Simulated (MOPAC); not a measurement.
# HNO (nitroxyl) at MNDO

What is the vertical ionisation energy of HNO (nitroxyl) at MNDO? 

The calculation is run with MOPAC 23.2.5.

5 further runs of the same task are left out: 5 set aside as unsound or not needed.

## Step 1: The molecule

HNO: 3 atoms, total charge 0, spin state singlet. As SMILES, `N=O`. Geometry: optimised at MNDO.

Bond lengths: N1–O2 1.161 Å, N1–H3 1.048 Å. Angles: O2–N1–H3 113.8°.

## Step 2: Vibrational wavenumbers at MNDO

job.mop

```
MNDO THERMO FORCE SINGLET AUX(PRECISION=6) T=10M THREADS=1
MNDO frequencies
N=O
N     -0.255502 +1     0.276665 +1    -0.121387 +1
O      0.741007 +1     0.397783 +1     0.462018 +1
H     -0.492290 +1    -0.718461 +1    -0.350766 +1
```

The run is started by

```console
mopac job.mop
```

job.out:

```text
MOPAC v23.2.5
MNDO CALCULATION RESULTS
[...]
           Empirical Formula: H N O  =     3 atoms
      MOLECULAR POINT GROUP   :   Cs
[...]
 DIPOLE           X         Y         Z       TOTAL
 POINT-CHG.    -0.869     0.082     0.000     0.873
 HYBRID         0.118     0.970     0.000     0.977
 SUM           -0.751     1.052     0.000     1.292
          GRADIENT NORM =   0.00895
[...]
          ZERO POINT ENERGY      10.277 KCAL/MOL
[...]
 FREQUENCY          1634.69         N 1 -- H 3         +95.8% ( 95.0%)      4.2%
[...]
 FREQUENCY          2323.31         N 1 -- O 2         +77.4% (100.0%)    100.0%
[...]
 FREQUENCY          3231.07         N 1 -- H 3         +99.6% ( 99.7%)    100.0%
[...]
   TEMP. (K)   PARTITION FUNCTION   H.O.F.    ENTHALPY  HEAT CAPACITY ENTROPY
                                   KCAL/MOL   CAL/MOLE    CAL/K/MOL  CAL/K/MOL
 298.00  VIB.     0.1000D+01                     1.8374     0.0497     0.0069
         ROT.     0.7957D+03                   888.2803     2.9808    16.2539
         INT.     0.7960D+03                   890.1177     3.0305    16.2608
         TRA.     0.1670D+27                  1480.4672     4.9680    36.2260
         TOT.                        3.502    2370.5848     7.9985    52.4868
 200.00  VIB.     0.1000D+01                     0.0369     0.0022     0.0002
         ROT.     0.4375D+03                   596.1613     2.9808    15.0652
[...]
           FORCE CONSTANT IN CARTESIAN COORDINATES (Millidynes/A)
    ATOM   CHEMICAL       X               Y               Z
   NUMBER   SYMBOL  FORCE CONSTANT  FORCE CONSTANT  FORCE CONSTANT
      1       N       24.284418        6.436051        0.026120
      2       O       24.365906        1.089400        0.003041
      3       H        2.294487        4.883132        0.005448
[...]
 * JOB ENDED NORMALLY *
[...]
```

Run time: 0.06 s. Hardware: 1 thread of AMD EPYC 9R45 (Zen 5), shared host.

## Step 3: The doublet cation: a single-point energy at MNDO

run.mop

```
MNDO DOUBLET CHARGE=1 DISP 1SCF AUX(PRECISION=9) THREADS=1


N     -0.255502 +1     0.276665 +1    -0.121387 +1
O      0.741007 +1     0.397783 +1     0.462018 +1
H     -0.492290 +1    -0.718461 +1    -0.350766 +1
```

The run is started by

```console
mopac run.mop
```

run.out:

```text
MOPAC v23.2.5
MNDO CALCULATION RESULTS

 *  MNDO       - The MNDO Hamiltonian to be used
 *  DOUBLET    - SPIN STATE DEFINED AS A DOUBLET
 *
 *
 *
 *                 CHARGE ON SYSTEM = +1
 *
 *
 *
 *  1SCF       - DO 1 SCF AND THEN STOP
 *  THREADS=1  - MULTI-THREADING NOT USED
 *  AUX        - OUTPUT AUXILIARY INFORMATION
 *  DISP       - PRINT DISPERSION AND HYDROGEN BOND ENERGIES
MNDO DOUBLET CHARGE=1 DISP 1SCF AUX(PRECISION=9) THREADS=1

   ATOM   CHEMICAL          X               Y               Z
  NUMBER   SYMBOL      (ANGSTROMS)     (ANGSTROMS)     (ANGSTROMS)

     1       N         -0.25550200  *   0.27666500  *  -0.12138700  *
     2       O          0.74100700  *   0.39778300  *   0.46201800  *
     3       H         -0.49229000  *  -0.71846100  *  -0.35076600  *

          CARTESIAN COORDINATES

    NO.       ATOM           X           Y           Z

     1         N         -0.2555      0.2767     -0.1214
     2         O          0.7410      0.3978      0.4620
     3         H         -0.4923     -0.7185     -0.3508

           Empirical Formula: H N O  =     3 atoms

      MOLECULAR POINT GROUP   :   Cs

 DOUBLET STATE CALCULATION

          UHF CALCULATION, NO. OF ALPHA ELECTRONS =    6
                           NO. OF BETA  ELECTRONS =    5

 -------------------------------------------------------------------------------
 MNDO DOUBLET CHARGE=1 DISP 1SCF AUX(PRECISION=9) THREADS=1

     1SCF WAS SPECIFIED, SO BFGS WAS NOT USED
     SCF FIELD WAS ACHIEVED

                              MNDO CALCULATION

          FINAL HEAT OF FORMATION =        251.99554 KCAL/MOL =    1054.34936 KJ/MOL

          TOTAL ENERGY            =     -12248.74016 KCAL/MOL = ELECTRONIC ENERGY + CORE-CORE REPULSION
          ENERGY OF ATOMS         =      12500.73570 KCAL/MOL
                              SUM =        251.99554 KCAL/MOL
          DISPERSION ENERGY       =          0.00000 KCAL/MOL
                              SUM =        251.99554 KCAL/MOL = FINAL HEAT OF FORMATION

          TOTAL ENERGY            =       -531.15564 EV
          ELECTRONIC ENERGY       =       -925.63231 EV
          CORE-CORE REPULSION     =        394.47667 EV
          COSMO AREA              =         54.75 SQUARE ANGSTROMS
          COSMO VOLUME            =         36.47 CUBIC ANGSTROMS

          IONIZATION POTENTIAL    =         21.347529 EV
          ALPHA SOMO LUMO (EV)    =        -21.348 -9.871
          BETA  SOMO LUMO (EV)    =        -24.687-10.576
          NO. OF ALPHA ELECTRONS  =          6
          NO. OF BETA  ELECTRONS  =          5
          MOLECULAR WEIGHT        =         31.0140         POINT GROUP:  Cs

          MOLECULAR DIMENSIONS (Angstroms)

            Atom       Atom       Distance
            H     3    O     2     1.85139
            O     2    N     1     0.60173
            H     3    N     1     0.00000

          SCF CALCULATIONS        =          1

          WALL-CLOCK TIME         =      0.000 SECONDS
          COMPUTATION TIME        =      0.005 SECONDS

   ATOM   CHEMICAL          X               Y               Z
  NUMBER   SYMBOL      (ANGSTROMS)     (ANGSTROMS)     (ANGSTROMS)

     1       N         -0.25550200  *   0.27666500  *  -0.12138700  *
     2       O          0.74100700  *   0.39778300  *   0.46201800  *
     3       H         -0.49229000  *  -0.71846100  *  -0.35076600  *

                             CARTESIAN COORDINATES

   1    N       -0.255502000     0.276665000    -0.121387000
   2    O        0.741007000     0.397783000     0.462018000
   3    H       -0.492290000    -0.718461000    -0.350766000

           Empirical Formula: H N O  =     3 atoms

      MOLECULAR POINT GROUP   :   Cs

          ALPHA EIGENVALUES
 -56.24258 -36.77095 -29.42636 -26.70286 -26.00298 -21.34753  -9.87070  -5.78594
  -2.97078

           BETA EIGENVALUES
 -54.90004 -35.50798 -28.26795 -25.54786 -24.68740 -10.57552  -9.47901  -5.29211
  -2.12699

              NET ATOMIC CHARGES AND DIPOLE CONTRIBUTIONS

  ATOM NO.   TYPE          CHARGE      No. of ELECS.   s-Pop       p-Pop
    1          N           0.354624        4.6454     1.71467     2.93071
    2          O           0.326347        5.6737     1.90963     3.76402
    3          H           0.319029        0.6810     0.68097
 DIPOLE           X         Y         Z       TOTAL
 POINT-CHG.    -1.233    -1.480    -0.847     2.104
 HYBRID         0.043    -0.545    -0.026     0.548
 SUM           -1.190    -2.025    -0.873     2.506

          ATOMIC ORBITAL ELECTRON POPULATIONS

     Atom    s        px        py        pz
    1  N   1.71467   0.94128   1.16753   0.82190
    2  O   1.90963   1.15399   1.40013   1.20990
    3  H   0.68097

                    (SZ)    =    0.500000
                    (S**2)  =    0.752677

          ATOMIC ORBITAL SPIN POPULATIONS

    Atom   Total    s     px     py     pz
         Atomic
    1  N  0.2354  0.059  0.027  0.167 -0.018
    2  O  0.6171  0.007  0.047  0.542  0.022
    3  H  0.1475  0.147

 *                    *
 * JOB ENDED NORMALLY *
 *                    *

 TOTAL JOB TIME:             0.01 SECONDS

 == MOPAC DONE ==
```

Run time: 0.04 s. Hardware: 1 thread of AMD EPYC 9R45 (Zen 5), shared host.

## Step 4: Outcome

At MNDO:

| quantity | value |
| --- | --- |
| run 2, MNDO: heat of formation | 3.5 kcal/mol |
| run 2, MNDO: lowest harmonic wavenumber | 1635 cm⁻¹ |
| run 2, MNDO: highest harmonic wavenumber | 3231 cm⁻¹ |
| run 2, MNDO: zero-point energy | 43.0 kJ/mol |
| doublet cation: total energy | -19.51961 Eh |
| doublet cation: HOMO energy (over α and β) | -21.35 eV |
| doublet cation: heat of formation | 252.0 kcal/mol |
| doublet cation: ⟨S²⟩ | 0.753 |
| vertical ionisation energy (to the doublet cation) | 10.776 eV |

In words: Removing an electron at fixed nuclei costs 10.78 eV (248 kcal/mol). All 3 modes (run 2, MNDO) are real, so the shape is a minimum at this level.
